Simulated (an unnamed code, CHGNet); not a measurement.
Lattice parameter c of Ge (P6₃/mmc, No. 194, 8 atoms in the cell; start mp-1091415; another form than the element's usual one) at several levels of theory

No measured value is used here.

| level (code) | value (Å) |
|---|---|
| CHGNet 0.3.0 | 13.428 |
| LDA (unnamed code) | … |
| PBE (unnamed code) | 13.339 |
| PBE-D4 (unnamed code) | 13.195 |
| r²SCAN (unnamed code) | … |
| r²SCAN+rVV10 (unnamed code) | 13.109 |

Question: Complete the blanks.

Answer: 
- LDA (unnamed code), value (Å): 13.023
- r²SCAN (unnamed code), value (Å): 13.153

CHGNet 0.3.0, LDA, PBE, PBE-D4: the relaxation could not lower the start's symmetry, so the cell can be a saddle point above a distorted one. Cutoffs and k meshes differ between the levels. The unnamed code's density-functional and Hartree–Fock values are scalar-relativistic unless marked +SOC, with PAW data made under PBE.

Machine-learned potentials (CHGNet 0.3.0) are trained on DFT data: a solid inside that data is no test of them.

A start named mp-… is a Materials Project structure, which need not be a measured phase.
